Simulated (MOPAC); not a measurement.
MOPAC input (MNDO):

```
MNDO 1SCF CHARGE=-1 GEO-OK AUX(PRECISION=9) THREADS=1
C2H4N

C    -0.15861997 1   -0.44840327 1    0.84420222 1
N    -0.05110176 1    0.87639105 1    0.02017386 1
C    -0.06304151 1   -0.43537575 1   -0.65724438 1
H     0.92160219 1    1.19925050 1   -0.01676903 1
H    -0.95121643 1   -0.63771648 1   -1.26523745 1
H     0.86217217 1   -0.68803607 1    1.21639129 1
H     0.85512331 1   -0.70556113 1   -1.19734895 1
```

From the output:

```
                                                       MOPAC v23.2.5 Linux

          FINAL HEAT OF FORMATION =         76.66716 KCAL/MOL =     320.77540 KJ/MOL

          COSMO AREA              =         82.93 SQUARE ANGSTROMS
          COSMO VOLUME            =         66.00 CUBIC ANGSTROMS

          IONIZATION POTENTIAL    =          1.560038 EV
          HOMO LUMO ENERGIES (EV) =         -1.560  9.696
          NO. OF FILLED LEVELS    =          9
          MOLECULAR WEIGHT        =         42.0603         POINT GROUP:  C1

          MOLECULAR DIMENSIONS (Angstroms)

            Atom       Atom       Distance
            H     6    H     5     3.07399
            N     2    H     7     2.15122
            H     4    C     1     2.12931

          SCF CALCULATIONS        =          1

   ATOM   CHEMICAL          X               Y               Z
  NUMBER   SYMBOL      (ANGSTROMS)     (ANGSTROMS)     (ANGSTROMS)

     1       C         -0.15861997  *  -0.44840327  *   0.84420222  *
     2       N         -0.05110176  *   0.87639105  *   0.02017386  *
     3       C         -0.06304151  *  -0.43537575  *  -0.65724438  *
     4       H          0.92160219  *   1.19925050  *  -0.01676903  *
     5       H         -0.95121643  *  -0.63771648  *  -1.26523745  *
     6       H          0.86217217  *  -0.68803607  *   1.21639129  *
     7       H          0.85512331  *  -0.70556113  *  -1.19734895  *

                             CARTESIAN COORDINATES

   1    C       -0.158619970    -0.448403270     0.844202220
   2    N       -0.051101760     0.876391050     0.020173860
   3    C       -0.063041510    -0.435375750    -0.657244380
   4    H        0.921602190     1.199250500    -0.016769030
   5    H       -0.951216430    -0.637716480    -1.265237450
   6    H        0.862172170    -0.688036070     1.216391290
   7    H        0.855123310    -0.705561130    -1.197348950

           Empirical Formula: C2 H4 N  =     7 atoms

      MOLECULAR POINT GROUP   :   C1

                  EIGENVALUES
 -32.71391 -18.76022 -15.82999 -11.01311  -8.34359  -6.03731  -5.86109  -4.06019
  -1.56004   9.69582  10.01610  10.42407  10.62446  11.61404  12.05899  12.14520

              NET ATOMIC CHARGES AND DIPOLE CONTRIBUTIONS

  ATOM NO.   TYPE          CHARGE      No. of ELECS.   s-Pop       p-Pop
    1          C          -0.367761        4.3678     1.54609     2.82167
    2          N          -0.329179        5.3292     1.76204     3.56714
    3          C          -0.087045        4.0870     1.22519     2.86185
    4          H          -0.011139        1.0111     1.01114
    5          H          -0.019819        1.0198     1.01982
    6          H          -0.116055        1.1161     1.11605
    7          H          -0.069002        1.0690     1.06900
 DIPOLE           X         Y         Z       TOTAL
 POINT-CHG.    -0.527     0.296    -1.265     1.402
 HYBRID         2.571    -0.087    -1.328     2.895
 SUM            2.044     0.209    -2.593     3.309

          ATOMIC ORBITAL ELECTRON POPULATIONS

     Atom    s        px        py        pz
    1  C   1.54609   1.20412   0.72280   0.89475
    2  N   1.76204   1.15078   1.11656   1.29979
    3  C   1.22519   0.84735   1.02679   0.98770
    4  H   1.01114
    5  H   1.01982
    6  H   1.11605
    7  H   1.06900

 **********************
 *                    *
 * JOB ENDED NORMALLY *
 *                    *
 **********************

 == MOPAC DONE ==
```

The dipole moment of an ion depends on the origin.

The geometry given is a B3LYP-D3(BJ)/def2-TZVP minimum.
